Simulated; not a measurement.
Reaction (substitution at a C–N bond): `NC(N)=CO` + H–F → `N/C(F)=C\O` + NH₃

Program: an electronic-structure code. Geometries: PBE0-D4/def2-TZVP. ΔE: electronic, gas phase. CBS: MP2 limit from def2 TZ/QZ plus the TZ coupled-cluster correction, frozen cores. This one scheme is used for every species. Functionals use def2-TZVPP. Each species was taken in one conformer, which may not be the lowest.

```
        level  ΔE (eV)
      ωB97M-V     0.02
       B2PLYP     0.04
       r2SCAN    -0.01
HF/def2-TZVPP    -0.01
```

(1) What does CCSD(T)/CBS give? (Estimate.)

Largest T1 diagnostic among the species: 0.012.

## Answers

(1) The program gave: +0.14 eV. The listed levels differ from it by -0.12, -0.10, -0.15, -0.15 eV.

From PBE to PBE0 (25 % exact exchange), in def2-TZVPP and without D4, ΔE moves by +0.06 eV. The D4 term adds +0.06 eV with B3LYP and +0.03 eV with PBE0; it sums over pairs of atoms, weighted by their polarisabilities, and B3LYP, whose exchange is more repulsive, gets the larger term. In def2-TZVPP, CCSD(T) changes the Hartree–Fock value by +0.10 eV (the triples alone add +0.00 eV) and MP2 changes it by +0.19 eV.

B3LYP here is the variant with VWN-RPA as its local correlation; programs differ in this.

CCSD(T)/CBS has its own doubt, a few kJ/mol and more with outer-core shells, so smaller differences from it don't rank the levels.

Wall-clock times of runs on species here (2 to 11 atoms): PBE0-D4/def2-TZVPP single point (4 runs), 0.15 to 3.2 s each; CCSD(T)/def2-TZVPP single point (4 runs), 0.25 s to 2.5 min each. They ran on 2 to 4 threads of various AMD EPYC and Arm Neoverse processors (where recorded). Some hosts were shared with other jobs. The program was a development build.
